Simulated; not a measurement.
Reaction: NH3 (SMILES N) → NH3+ (parent SMILES N, doublet) + e-
Each species at its own B3LYP-D3(BJ)/def2-TZVP minimum.

Total energies in hartree. Radicals and triplets start from unrestricted determinants; spin-orbit coupling is neglected. Correlated methods leave the cores frozen. No relativity.

| species | HF/cc-pVTZ | CCSD(T)/cc-pVTZ | HF/cc-pVQZ | CCSD(T)/cc-pVQZ | CCSDT(Q)/cc-pVQZ |
|---|---|---|---|---|---|
| 1: NH3 (azane, SMILES N) | -56.21775 | -56.47304 | -56.22299 | -56.49297 | -56.49347 |
| 2: NH3+ (parent SMILES N, doublet) | -55.90310 | -56.10542 | -55.90687 | -56.12037 | -56.12084 |

Q: Work out the adiabatic ionisation energy (0 K, harmonic B3LYP-D3(BJ) zero-point energies) in eV: take Hartree-Fock from cc-pVQZ, extrapolate the CCSD(T) correlation energy as X^-3 (X = 3, 4), and add CCSDT(Q) - CCSD(T) in cc-pVQZ. The further terms named in the bracket sum to -0.00165 hartree. 1 hartree = 27.211 eV.

A: 
Species 1: correlation (64·(-0.26998) - 27·(-0.25529))/37 = -0.28070; step -0.00050; E1 = -56.22299 + (-0.28070) + (-0.00050) = -56.50419
Species 2: correlation (64·(-0.21350) - 27·(-0.20232))/37 = -0.22166; step -0.00047; E2 = -55.90687 + (-0.22166) + (-0.00047) = -56.12900
-1·E1 +1·E2 -0.00165 = 0.37354 hartree = 10.16 eV. Core-correlation, relativistic and spin-orbit terms are not in this composite.
